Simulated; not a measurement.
**HAlSi, singlet along the distance Al2-H3**

Starting geometry (PBE0/def2-TZVP stationary point for this spin, not checked as a minimum):

```xyz
3

Si    0.0000    0.0000    2.1008
Al    0.0000    0.0000   -0.2530
H     0.0000    0.0000   -1.8478
```

From there H3 moves along the line of the two atoms named below, all else staying in place; atoms are numbered as listed. Energies are in kJ/mol, counted from the starting geometry at the same level.

Basis 6-31G. Only valence electrons are correlated (noble-gas cores frozen). Active spaces: valence = (8e, 9o) chosen from the atoms' valence shells.

Runs in a small pair space aren't shown, since their orbitals change along the scan. The reference follows the lowest state, whose symmetry changes from Σ⁺ or Δ to Π between 2.963 and 3.534.

Full CI is exact within this basis and frozen core; it isn't the basis-set limit.

```tsv
distance Al2-H3 (Å)	full CI	unpaired electrons (full CI)	error CISDTQ	error CASSCF (valence space)	error NEVPT2 (valence space)	error NEVPT4(SD) (valence space)	error MRCISD (valence space)	error MRCISD+Q (valence space)
1.248	140.1	2.06	-0.6	0.2	0.6	0.1	-0.1	-0.1
1.444	24.7	2.07	-0.3	0.3	0.4	0.1	0.0	0.0
1.595	0.0	2.08	0.0	0.0	0.0	0.0	0.0	0.0
1.712	1.6	2.09	0.3	-0.3	-0.3	-0.1	0.0	0.0
1.923	28.0	2.11	1.1	-0.8	-0.7	-0.2	0.0	0.0
2.218	82.2	2.20	2.7	-1.1	-1.0	-0.4	0.0	0.0
2.545	138.0	2.41	4.9	-0.5	-0.7	-0.4	0.1	0.0
2.963	186.8	2.92	8.0	1.0	0.0	-0.3	0.1	-0.1
3.534	213.1	2.47	12.2	-6.9	-1.5	-0.1	0.1	0.2
4.343	211.9	2.48	12.9	-7.0	-1.5	-0.1	0.1	0.3
5.466	212.2	2.48	12.9	-7.0	-1.5	-0.1	0.1	0.3
```

Unpaired electrons are Σ n²(2−n)² over natural occupations. Errors are those of relative energies. In total energy the starting point itself misses full CI by: CISDTQ 4.4, CASSCF (valence space) 62.5, NEVPT2 (valence space) 19.4, NEVPT4(SD) (valence space) 3.0, MRCISD (valence space) 1.6, MRCISD+Q (valence space) 0.2 kJ/mol.

Spread of the error over the points with a reference, to 5.466 Å (largest less smallest): MRCISD (valence space) 0.2, MRCISD+Q (valence space) 0.3, NEVPT4(SD) (valence space) 0.5, NEVPT2 (valence space) 2.1, CASSCF (valence space) 8.1, CISDTQ 13.5 kJ/mol.

CISDTQ is cut at a fixed excitation level from one determinant, and lies 12.9 kJ/mol too high at 5.466 Å. MRCISD+Q (valence space) stays parallel to the reference within 0.3 kJ/mol over the points shown.

Cost: 272 timed runs behind this (inputs of 3 atoms; 3 unconverged or failed) lasted 0.42 s to 3 min of wall time each (median 3.8 s), on one thread of Arm Neoverse V2. For example: PBE0/6-31G (21 runs), 0.66 to 8 s each; PBE/6-31G (11 runs), 3.8 to 11 s each. Launch command: `dft run in.yaml --threads 1 --pin off --events-out ev --progress --plain --max-ram 2393MiB`. This isn't a like-for-like benchmark. The hosts were shared, and the program was a development build.
